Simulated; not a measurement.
# C₂H₅N: geometry at several levels

The task, for C₂H₅N: geometry at several levels.

Method: the levels named in each step.

### Step 1. The system as given

Bond lengths: H1–N2 1.021 Å, N2–C3 1.252 Å, C3–C4 1.496 Å, C3–H5 1.088 Å, C4–H6 1.089 Å, C4–H7 1.089 Å, C4–H8 1.089 Å. Angles: H1–N2–C3 114.8°, N2–C3–C4 128.5°, N2–C3–H5 116.1°, C4–C3–H5 115.4°, C3–C4–H6 109.6°, C3–C4–H7 111.3°, C3–C4–H8 109.6°, H6–C4–H7 109.3°, H6–C4–H8 107.7°, H7–C4–H8 109.3°.

Structure file:

```xyz
8

H    -1.0925   -1.2436   -0.1735
N    -1.2092   -0.2319   -0.1032
C    -0.1430    0.4128    0.0215
C     1.2586   -0.1069    0.0808
H    -0.2437    1.4930    0.0977
H     1.8435    0.3248   -0.7305
H     1.2818   -1.1929    0.0023
H     1.7204    0.1960    1.0196
```

### Step 2. A rough first relaxation, PBE-D4/def2-SVP

This run stands in another session on the same molecule. It ended at:

```xyz
8

H    -1.0452   -1.2499   -0.1682
N    -1.2542   -0.2332   -0.1063
C    -0.1603    0.4182    0.0202
C     1.2474   -0.1107    0.0798
H    -0.2478    1.5274    0.0977
H     1.8625    0.3250   -0.7368
H     1.2761   -1.2164   -0.0021
H     1.7375    0.1909    1.0305
```

### Step 3. Relaxation, HF/STO-3G

Contents of input.yaml:

```yaml
crystal:
  periodic: [false, false, false]
  atoms:
    - { symbol: H, position_ang: [-1.04517692, -1.2499146, -0.16820197] }
    - { symbol: "N", position_ang: [-1.25418338, -0.2331516, -0.10634437] }
    - { symbol: C, position_ang: [-0.16032503, 0.41821638, 0.02015174] }
    - { symbol: C, position_ang: [1.24742783, -0.11074506, 0.07978645] }
    - { symbol: H, position_ang: [-0.24779941, 1.52743446, 0.09773884] }
    - { symbol: H, position_ang: [1.86248875, 0.32499191, -0.7368231] }
    - { symbol: H, position_ang: [1.27605784, -1.21636904, -0.00205357] }
    - { symbol: H, position_ang: [1.73745033, 0.19090755, 1.03049599] }
basis:
  gaussian: { orbitals: STO-3G }
hamiltonian:
  xc: hf
relax:
  f_tol: 0.002
  max_steps: 150
```

On the command line:

```console
$ dft run input.yaml --threads 2 --pin off --max-ram 5120MiB --backend cpu --events-out ev --progress --plain --runs-dir out
```

Output (excerpt; [...] marks lines left out):

```text
Warning: RAYON_NUM_THREADS=2 ignored (pool sized by the plan → 2); use --threads N
[...]
Functional definition: HF
[...]
299 factors; integrals over basis functions are off by at most 1.1e-5 eV
[...]
mean field -3575.86379713 eV, -131.4105707371 hartree, gradient 3.3e-5 eV, S^2 0.000000; 0 other end points of the search recorded, 0 dependent functions left out
[...]
reference -3575.86379713 eV, -131.4105707371 hartree; 12, 12 occupied and 8, 8 virtual orbitals, 299 factors
relax step   1: F+E_penalty+E_count = -3575.86379713 eV  Δ(F+E_penalty+E_count) = +0.000e0 eV  max|allowed force component| = 1.906e0 eV/Å  Δτ_max = 0.0000 Å  (24 SCF iters, accepted)
[...]
relax step   6: F+E_penalty+E_count = -3575.92809571 eV  Δ(F+E_penalty+E_count) = -2.592e-6 eV  max|allowed force component| = 3.273e-3 eV/Å  Δτ_max = 0.0009 Å  (25 SCF iters, accepted)
[...]
relax step   7: F+E_penalty+E_count = -3575.92809597 eV  Δ(F+E_penalty+E_count) = -2.621e-7 eV  max|allowed force component| = 5.589e-4 eV/Å  Δτ_max = 0.0001 Å  (26 SCF iters, accepted)
299 factors; integrals over basis functions are off by at most 1.2e-5 eV
[...]
mean field -3575.92809597 eV, -131.4129336758 hartree, gradient 1.4e-5 eV, S^2 0.000000; 1 other end points of the search recorded, 0 dependent functions left out
[...]
reference -3575.92809597 eV, -131.4129336758 hartree; 12, 12 occupied and 8, 8 virtual orbitals, 299 factors
Total energy: -3575.92809597 eV, -131.4129336758 hartree
Atom 0 at    -1.014828    -1.250072    -0.166219 Å, force     0.000067     0.000196     0.000003 eV/Å
Atom 1 at    -1.248033    -0.229815    -0.105626 Å, force    -0.000559    -0.000191    -0.000036 eV/Å
Atom 2 at    -0.167939     0.434435     0.020902 Å, force     0.000235    -0.000449    -0.000096 eV/Å
Atom 3 at     1.257245    -0.109426     0.080555 Å, force     0.000380     0.000209     0.000068 eV/Å
Atom 4 at    -0.252458     1.519931     0.096931 Å, force    -0.000035     0.000229     0.000055 eV/Å
Atom 5 at     1.851739     0.305633    -0.729852 Å, force     0.000023    -0.000047     0.000011 eV/Å
Atom 6 at     1.262247    -1.192473    -0.001127 Å, force    -0.000157     0.000152     0.000067 eV/Å
Atom 7 at     1.727968     0.173157     1.019186 Å, force     0.000046    -0.000100    -0.000072 eV/Å
Dipole moment:     0.436104    -0.095523     0.023613 e Å
```


Step by step:

| step | energy from step 1 (eV) | largest force component (eV/Å) |
| --- | --- | --- |
| 1 | 0.0000 | 1.9062 |
| 2 | -0.0632 | 0.2471 |
| 3 | -0.0642 | 0.0485 |
| 4 | -0.0642 | 0.0310 |
| 5 | -0.0643 | 0.0077 |
| 6 | -0.0643 | 0.0033 |
| 7 | -0.0643 | 0.0006 |

Step 1 is the start. Step 4 was tried and not accepted.

Before: Bond lengths: H1–N2 1.040 Å, N2–C3 1.279 Å, C3–C4 1.505 Å, C3–H5 1.115 Å, C4–H6 1.111 Å, C4–H7 1.109 Å, C4–H8 1.111 Å. Angles: H1–N2–C3 109.4°, N2–C3–C4 128.7°, N2–C3–H5 116.5°, C4–C3–H5 114.8°, C3–C4–H6 110.5°, C3–C4–H7 111.8°, C3–C4–H8 110.5°, H6–C4–H7 108.8°, H6–C4–H8 106.2°, H7–C4–H8 108.8°.

After: Bond lengths: H1–N2 1.048 Å, N2–C3 1.274 Å, C3–C4 1.527 Å, C3–H5 1.091 Å, C4–H6 1.087 Å, C4–H7 1.086 Å, C4–H8 1.087 Å. Angles: H1–N2–C3 108.9°, N2–C3–C4 127.6°, N2–C3–H5 117.4°, C4–C3–H5 115.1°, C3–C4–H6 110.2°, C3–C4–H7 110.9°, C3–C4–H8 110.2°, H6–C4–H7 108.8°, H6–C4–H8 107.9°, H7–C4–H8 108.8°.

### Step 4. Relaxation, HF/6-31G*

input.yaml: that of step 3 with these lines changed.

```diff
@@ -12,3 +12,3 @@
 basis:
-  gaussian: { orbitals: STO-3G }
+  gaussian: { orbitals: "6-31G*" }
 hamiltonian:
```

On the command line:

```console
$ dft run input.yaml --threads 2 --pin off --max-ram 5120MiB --backend cpu --events-out ev --progress --plain --runs-dir out
```

Output (excerpt; [...] marks lines left out):

```text
Warning: RAYON_NUM_THREADS=2 ignored (pool sized by the plan → 2); use --threads N
[...]
[... 1 set-up line as earlier in the session ...]
[...]
657 factors; integrals over basis functions are off by at most 5.0e-4 eV
[...]
mean field -3620.98746409 eV, -133.0688349120 hartree, gradient 9.3e-6 eV, S^2 0.000000; 0 other end points of the search recorded, 0 dependent functions left out
[...]
reference -3620.98746409 eV, -133.0688349120 hartree; 12, 12 occupied and 43, 43 virtual orbitals, 657 factors
relax step   1: F+E_penalty+E_count = -3620.98746409 eV  Δ(F+E_penalty+E_count) = +0.000e0 eV  max|allowed force component| = 2.283e0 eV/Å  Δτ_max = 0.0000 Å  (29 SCF iters, accepted)
[...]
relax step   6: F+E_penalty+E_count = -3621.09533711 eV  Δ(F+E_penalty+E_count) = -7.518e-5 eV  max|allowed force component| = 4.186e-3 eV/Å  Δτ_max = 0.0026 Å  (19 SCF iters, accepted)
[...]
reference -3621.09533982 eV, -133.0727992716 hartree; 12, 12 occupied and 43, 43 virtual orbitals, 657 factors
Total energy: -3621.09533982 eV, -133.0727992716 hartree
Atom 0 at    -1.038439    -1.223039    -0.165891 Å, force    -0.000354     0.000256    -0.000206 eV/Å
Atom 1 at    -1.219196    -0.233756    -0.103922 Å, force    -0.000031    -0.000253     0.000392 eV/Å
Atom 2 at    -0.158695     0.420104     0.020506 Å, force     0.000169     0.000705    -0.000669 eV/Å
Atom 3 at     1.248705    -0.109812     0.079915 Å, force    -0.000829    -0.000460     0.000265 eV/Å
Atom 4 at    -0.252626     1.496121     0.095194 Å, force     0.000092    -0.000120     0.000069 eV/Å
Atom 5 at     1.843673     0.312257    -0.725046 Å, force    -0.000258     0.000304    -0.000013 eV/Å
Atom 6 at     1.271914    -1.191147    -0.000287 Å, force     0.001068    -0.000466     0.000156 eV/Å
Atom 7 at     1.720603     0.180642     1.014281 Å, force     0.000144     0.000033     0.000005 eV/Å
Dipole moment:     0.541269    -0.081637     0.032106 e Å
```


The steps of the relaxation:

| step | energy from step 1 (eV) | largest force component (eV/Å) |
| --- | --- | --- |
| 1 | 0.0000 | 2.2834 |
| 2 | -0.1016 | 0.4293 |
| 3 | -0.1075 | 0.0899 |
| 4 | -0.1078 | 0.0270 |
| 5 | -0.1078 | 0.0300 |
| 6 | -0.1079 | 0.0042 |
| 7 | -0.1079 | 0.0011 |

Step 1 is the start. Step 5 was tried and not accepted.

Before: Bond lengths: H1–N2 1.040 Å, N2–C3 1.279 Å, C3–C4 1.505 Å, C3–H5 1.115 Å, C4–H6 1.111 Å, C4–H7 1.109 Å, C4–H8 1.111 Å. Angles: H1–N2–C3 109.4°, N2–C3–C4 128.7°, N2–C3–H5 116.5°, C4–C3–H5 114.8°, C3–C4–H6 110.5°, C3–C4–H7 111.8°, C3–C4–H8 110.5°, H6–C4–H7 108.8°, H6–C4–H8 106.2°, H7–C4–H8 108.8°.

After: Bond lengths: H1–N2 1.008 Å, N2–C3 1.252 Å, C3–C4 1.505 Å, C3–H5 1.083 Å, C4–H6 1.086 Å, C4–H7 1.085 Å, C4–H8 1.086 Å. Angles: H1–N2–C3 111.5°, N2–C3–C4 127.7°, N2–C3–H5 116.9°, C4–C3–H5 115.4°, C3–C4–H6 110.2°, C3–C4–H7 111.6°, C3–C4–H8 110.2°, H6–C4–H7 108.7°, H6–C4–H8 107.2°, H7–C4–H8 108.7°.

### Step 5. Relaxation, LDA/def2-SVP

input.yaml: that of step 4 with these lines changed.

```diff
@@ -12,5 +12,5 @@
 basis:
-  gaussian: { orbitals: "6-31G*" }
+  gaussian: { orbitals: def2-SVP }
 hamiltonian:
-  xc: hf
+  xc: lda
 relax:
```

On the command line:

```console
$ dft run input.yaml --threads 2 --pin off --max-ram 5120MiB --backend cpu --events-out ev --progress --plain --runs-dir out
```

Output:

```text
Warning: RAYON_NUM_THREADS=2 ignored (pool sized by the plan → 2); use --threads N
The last accepted step is kept in <dir> (removed where the run ends without a failure and the disk answers)
Engine: dft, x86_64-unknown-linux-gnu
Functional definition: SPW92
  exchange = slater_x
  correlation = pw_c
778 factors; their error is unknown
mean field evaluation 1: about -3600.8722 eV, gradient 5.9e1 eV
mean field evaluation 2: about -3588.4097 eV, gradient 9.0e1 eV
mean field evaluation 4: about -3609.3809 eV, gradient 6.1e0 eV
mean field evaluation 8: about -3609.4673 eV, gradient 1.0e-1 eV
mean field evaluation 16: about -3609.4265 eV, gradient 6.7e-5 eV
mean field -3609.42653608 eV, -132.6439786437 hartree, gradient 6.7e-5 eV, S^2 0.000000; 0 other end points of the search recorded, 0 dependent functions left out
the calculation of the forces begins
reference -3609.42656075 eV, -132.6439795505 hartree; 12, 12 occupied and 55, 55 virtual orbitals, 778 factors
relax step   1: F+E_penalty+E_count = -3609.42653608 eV  Δ(F+E_penalty+E_count) = +0.000e0 eV  max|allowed force component| = 5.953e-1 eV/Å  Δτ_max = 0.0000 Å  (26 SCF iters, accepted)
these checks for a lower state are left out or cut short: starts, cluster_reference, orbital_swaps, neighbouring_geometries, increment
778 factors; their error is unknown
mean field -3609.43444744 eV, -132.6442693809 hartree, gradient 1.4e-5 eV, S^2 0.000000; 0 other end points of the search recorded, 0 dependent functions left out
the calculation of the forces begins
reference -3609.43447200 eV, -132.6442702836 hartree; 12, 12 occupied and 55, 55 virtual orbitals, 778 factors
relax step   2: F+E_penalty+E_count = -3609.43444744 eV  Δ(F+E_penalty+E_count) = -7.911e-3 eV  max|allowed force component| = 2.160e-1 eV/Å  Δτ_max = 0.0154 Å  (29 SCF iters, accepted)
these checks for a lower state are left out or cut short: starts, cluster_reference, orbital_swaps, neighbouring_geometries, increment
778 factors; their error is unknown
mean field -3609.43532226 eV, -132.6443015299 hartree, gradient 1.5e-5 eV, S^2 0.000000; 0 other end points of the search recorded, 0 dependent functions left out
the calculation of the forces begins
reference -3609.43534678 eV, -132.6443024311 hartree; 12, 12 occupied and 55, 55 virtual orbitals, 778 factors
relax step   3: F+E_penalty+E_count = -3609.43532226 eV  Δ(F+E_penalty+E_count) = -8.748e-4 eV  max|allowed force component| = 2.517e-2 eV/Å  Δτ_max = 0.0058 Å  (30 SCF iters, accepted)
these checks for a lower state are left out or cut short: starts, cluster_reference, orbital_swaps, neighbouring_geometries, increment
778 factors; their error is unknown
mean field evaluation 32: about -3609.4746 eV, gradient 2.6e-1 eV
mean field -3609.43533506 eV, -132.6443020001 hartree, gradient 1.8e-5 eV, S^2 0.000000; 0 other end points of the search recorded, 0 dependent functions left out
the calculation of the forces begins
reference -3609.43535958 eV, -132.6443029013 hartree; 12, 12 occupied and 55, 55 virtual orbitals, 778 factors
relax step   4: F+E_penalty+E_count = -3609.43533506 eV  Δ(F+E_penalty+E_count) = -1.279e-5 eV  max|allowed force component| = 5.900e-3 eV/Å  Δτ_max = 0.0016 Å  (21 SCF iters, accepted)
these checks for a lower state are left out or cut short: starts, cluster_reference, orbital_swaps, neighbouring_geometries, increment
778 factors; their error is unknown
mean field -3609.43534572 eV, -132.6443023922 hartree, gradient 1.7e-5 eV, S^2 0.000000; 0 other end points of the search recorded, 0 dependent functions left out
the calculation of the forces begins
reference -3609.43537025 eV, -132.6443032934 hartree; 12, 12 occupied and 55, 55 virtual orbitals, 778 factors
relax step   5: F+E_penalty+E_count = -3609.43534572 eV  Δ(F+E_penalty+E_count) = -1.067e-5 eV  max|allowed force component| = 2.014e-3 eV/Å  Δτ_max = 0.0011 Å  (20 SCF iters, accepted)
these checks for a lower state are left out or cut short: starts, cluster_reference, orbital_swaps, neighbouring_geometries, increment
778 factors; their error is unknown
mean field -3609.43534581 eV, -132.6443023954 hartree, gradient 2.0e-5 eV, S^2 0.000000; 0 other end points of the search recorded, 0 dependent functions left out
the calculation of the forces begins
reference -3609.43537033 eV, -132.6443032966 hartree; 12, 12 occupied and 55, 55 virtual orbitals, 778 factors
relax step   6: F+E_penalty+E_count = -3609.43534581 eV  Δ(F+E_penalty+E_count) = -8.700e-8 eV  max|allowed force component| = 3.171e-4 eV/Å  Δτ_max = 0.0001 Å  (16 SCF iters, accepted)
778 factors; their error is unknown
mean field evaluation 64: about -3609.4353 eV, gradient 4.9e-5 eV
mean field -3609.43534581 eV, -132.6443023954 hartree, gradient 3.0e-5 eV, S^2 0.000000; 1 other end points of the search recorded, 0 dependent functions left out
the calculation of the forces begins
reference -3609.43537033 eV, -132.6443032966 hartree; 12, 12 occupied and 55, 55 virtual orbitals, 778 factors
Total energy: -3609.43537033 eV, -132.6443032966 hartree
Atom 0 at    -1.027689    -1.251583    -0.167361 Å, force    -0.000154    -0.000071     0.000005 eV/Å
Atom 1 at    -1.237796    -0.233605    -0.105224 Å, force     0.000093    -0.000317    -0.000084 eV/Å
Atom 2 at    -0.153944     0.416617     0.020567 Å, force     0.000144     0.000270     0.000160 eV/Å
Atom 3 at     1.235677    -0.108864     0.079081 Å, force     0.000227    -0.000067    -0.000048 eV/Å
Atom 4 at    -0.242818     1.529328     0.098441 Å, force    -0.000101     0.000294    -0.000009 eV/Å
Atom 5 at     1.855037     0.325154    -0.737799 Å, force    -0.000056    -0.000024     0.000094 eV/Å
Atom 6 at     1.257450    -1.217100    -0.003205 Å, force    -0.000077    -0.000076    -0.000003 eV/Å
Atom 7 at     1.730024     0.191424     1.030249 Å, force    -0.000076    -0.000008    -0.000115 eV/Å
Dipole moment:     0.497275    -0.099575     0.027626 e Å
```


Step by step:

| step | E - E(step 1) (eV) | largest force component (eV/Å) |
| --- | --- | --- |
| 1 | 0.0000 | 0.5953 |
| 2 | -0.0079 | 0.2160 |
| 3 | -0.0088 | 0.0252 |
| 4 | -0.0088 | 0.0059 |
| 5 | -0.0088 | 0.0020 |
| 6 | -0.0088 | 0.0003 |

Step 1 is the start.

Before: Bond lengths: H1–N2 1.040 Å, N2–C3 1.279 Å, C3–C4 1.505 Å, C3–H5 1.115 Å, C4–H6 1.111 Å, C4–H7 1.109 Å, C4–H8 1.111 Å. Angles: H1–N2–C3 109.4°, N2–C3–C4 128.7°, N2–C3–H5 116.5°, C4–C3–H5 114.8°, C3–C4–H6 110.5°, C3–C4–H7 111.8°, C3–C4–H8 110.5°, H6–C4–H7 108.8°, H6–C4–H8 106.2°, H7–C4–H8 108.8°.

After: Bond lengths: H1–N2 1.041 Å, N2–C3 1.270 Å, C3–C4 1.487 Å, C3–H5 1.119 Å, C4–H6 1.113 Å, C4–H7 1.111 Å, C4–H8 1.113 Å. Angles: H1–N2–C3 109.5°, N2–C3–C4 128.4°, N2–C3–H5 116.6°, C4–C3–H5 115.0°, C3–C4–H6 110.7°, C3–C4–H7 111.6°, C3–C4–H8 110.7°, H6–C4–H7 108.9°, H6–C4–H8 105.9°, H7–C4–H8 108.9°.

(Part 1 of 2 ends here.)

Cost: 7 timed runs behind this (inputs of 8 atoms) needed 4 to 55 s of wall time each (median 8.4 s), on 2 threads of AMD EPYC (Zen 3). For example: PBE-D4/def2-SVP relaxation, 5.2 s; LDA/def2-SVP relaxation, 7.7 s. The times give a sense of scale, and aren't a controlled comparison. The hosts were shared with other jobs. The program was a development build.
